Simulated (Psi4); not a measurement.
**BH2Cl (SMILES BCl): TPSS/aug-cc-pVDZ (Coulomb fitting set, sweep point 1)**

What is the vertical singlet–triplet gap of BH2Cl at TPSS/aug-cc-pVDZ (Coulomb fitting set, sweep point 1)? 

Program for the calculation: Psi4 1.11.

4 further runs of the same task are left out: 4 that didn't finish.

**1. The structure to begin with**

The species is BH2Cl (4 atoms), meant as a singlet with charge 0. As SMILES, `BCl`. The coordinates come from a PBE0-D4/def2-TZVP relaxation.

Bond lengths: B1–Cl2 1.733 Å, B1–H3 1.190 Å, B1–H4 1.190 Å. Angles: Cl2–B1–H3 118.1°, Cl2–B1–H4 118.1°, H3–B1–H4 123.7°.

**2. The energy at TPSS/aug-cc-pVDZ (Coulomb fitting set, sweep point 1)**

File bclh2.dat:

```
memory 1.6 GB

molecule geom {
  0 1
  B     -0.22053104     0.04100706    -0.14229638
  Cl     2.57947616    -0.74700874     1.36287048
  H     -2.09041504    -1.05730177     0.45429016
  H     -0.16365028     1.64935296    -1.71322570
  units bohr
  symmetry c1
}

set {
  basis aug-cc-pVDZ
  puream true
  scf_type df
  dft_radial_points 99
  dft_spherical_points 590
  df_basis_scf def2-universal-jfit
}

result, w = energy("tpss", return_wfn=True)
```

Run with:

```
$ psi4 -n 1 bclh2.dat bclh2.out
```

bclh2.out:

```text
[...]
  Running in c1 symmetry.
[...]
  Nuclear repulsion =   37.783015980830257
[...]
  Multiplicity = 1
[...]
  Nalpha       = 12
  Nbeta        = 12
[...]
    Number of basis functions: 68
[...]
   @DF-RKS iter   1:  -486.17795599859272   -2.33641e-01   6.02897e-03 DIIS/ADIIS
[...]
   @DF-RKS iter   7:  -486.30447061240642   -1.59996e-07   8.11559e-07 DIIS
[...]
    Orbital Energies [Eh]
    ---------------------
    Doubly Occupied:
       1A   -101.020763     2A     -9.260293     3A     -7.036815
       4A     -7.033184     5A     -7.029191     6A     -6.660879
       7A     -0.795326     8A     -0.483921     9A     -0.371684
      10A     -0.367773    11A     -0.329175    12A     -0.273350
[...]
  @DF-RKS Final Energy:  -486.30447061240642
   => Energetics <=
    Nuclear Repulsion Energy =             37.7830159808302568
    One-Electron Energy =                -744.3089970995446265
    Two-Electron Energy =                 253.2991316066795378
    DFT Exchange-Correlation Energy =     -33.0776211003715517
    Empirical Dispersion Energy =           0.0000000000000000
    VV10 Nonlocal Energy =                  0.0000000000000000
    Total Energy =                       -486.3044706124064191
[...]
 Multipole Moments:
 ------------------------------------------------------------------------------------
     Multipole            Electronic (a.u.)      Nuclear  (a.u.)        Total (a.u.)
 ------------------------------------------------------------------------------------
 L = 1.  Multiply by 2.5417464519 to convert [e a0] to [Debye]
 Dipole X            :          2.0758404           -2.2620037           -0.1861633
 Dipole Y            :         -0.5840727            0.6365030            0.0524303
 Dipole Z            :          1.1157179           -1.2158337           -0.1001158
 Magnitude           :                                                    0.2177817
[...]
```

Run time: 17 s. Hardware: 1 thread of Intel Xeon Platinum 8375C at 2.90GHz (Ice Lake), shared host; peak memory 1.4 GiB.

**3. The triplet, same level**

File job.dat:

```
memory 1.6 GB

molecule {
  0 3
  B     -0.22053104     0.04100706    -0.14229638
  Cl     2.57947616    -0.74700874     1.36287048
  H     -2.09041504    -1.05730177     0.45429016
  H     -0.16365028     1.64935296    -1.71322570
  units au
  symmetry c1
}

set {
  basis aug-cc-pVDZ
  reference uks
  puream true
  scf_type df
  dft_radial_points 99
  dft_spherical_points 590
  df_basis_scf def2-universal-jfit
  maxiter 150
}

e_tot, wfn = energy('tpss', return_wfn=True)
```

Run with:

```
$ psi4 -n 1 job.dat job.out
```

job.out:

```text
[...]
  Running in c1 symmetry.
[...]
  Nuclear repulsion =   37.783015980830257
[...]
  Multiplicity = 3
[...]
  Nalpha       = 13
  Nbeta        = 11
[...]
    Number of basis functions: 68
[...]
   @DF-UKS iter   1:  -485.82476554010259    1.19549e-01   9.32103e-03 DIIS/ADIIS
[...]
   @DF-UKS iter   9:  -486.14127815919608   -8.01306e-08   9.46418e-07 DIIS
[...]
   @S^2 Observed:                2.003827611E+00
[...]
    Orbital Energies [Eh]
    ---------------------
    Alpha Occupied:
       1A   -101.071397     2A     -9.307788     3A     -7.087012
       4A     -7.081585     5A     -7.076176     6A     -6.615820
       7A     -0.832968     8A     -0.509853     9A     -0.411120
      10A     -0.391165    11A     -0.354298    12A     -0.326491
      13A     -0.123439
    Alpha Virtual:
      14A     -0.006793    15A      0.003522    16A      0.014370
      17A      0.022321    18A      0.044999    19A      0.060575
      20A      0.067805    21A      0.089325    22A      0.092992
      23A      0.099721    24A      0.112854    25A      0.127804
[...]
  @DF-UKS Final Energy:  -486.14127815919608
   => Energetics <=
    Nuclear Repulsion Energy =             37.7830159808302568
    One-Electron Energy =                -743.6020906112411240
    Two-Electron Energy =                 252.6945477965719249
    DFT Exchange-Correlation Energy =     -33.0167513253570348
    Empirical Dispersion Energy =           0.0000000000000000
    VV10 Nonlocal Energy =                  0.0000000000000000
    Total Energy =                       -486.1412781591960766
[...]
 Multipole Moments:
 ------------------------------------------------------------------------------------
     Multipole            Electronic (a.u.)      Nuclear  (a.u.)        Total (a.u.)
 ------------------------------------------------------------------------------------
 L = 1.  Multiply by 2.5417464519 to convert [e a0] to [Debye]
 Dipole X            :          2.4815755           -2.2620037            0.2195718
 Dipole Y            :         -0.6983616            0.6365030           -0.0618586
 Dipole Z            :          1.3339421           -1.2158337            0.1181084
 Magnitude           :                                                    0.2568811
[...]
```

Wall time 33 s (1 thread of Intel Xeon Platinum 8375C at 2.90GHz (Ice Lake), shared host); peak memory 1.4 GiB.

**4. What came out**

Level: TPSS/aug-cc-pVDZ (Coulomb fitting set, sweep point 1).

| quantity | value |
| --- | --- |
| singlet: total energy | -486.30447 Eh |
| singlet: dipole moment | 0.55 D |
| singlet: HOMO energy | -7.44 eV |
| singlet: LUMO energy | -2.63 eV |
| singlet: HOMO–LUMO gap | 4.81 eV |
| triplet: total energy | -486.14128 Eh |
| triplet: dipole moment | 0.65 D |
| triplet: HOMO energy (highest over α and β) | -3.36 eV |
| triplet: ⟨S²⟩ | 2.004 |
| vertical energy of the triplet above the singlet | 4.441 eV |

In words: At this shape the triplet lies 4.44 eV (428 kJ/mol) above the singlet.
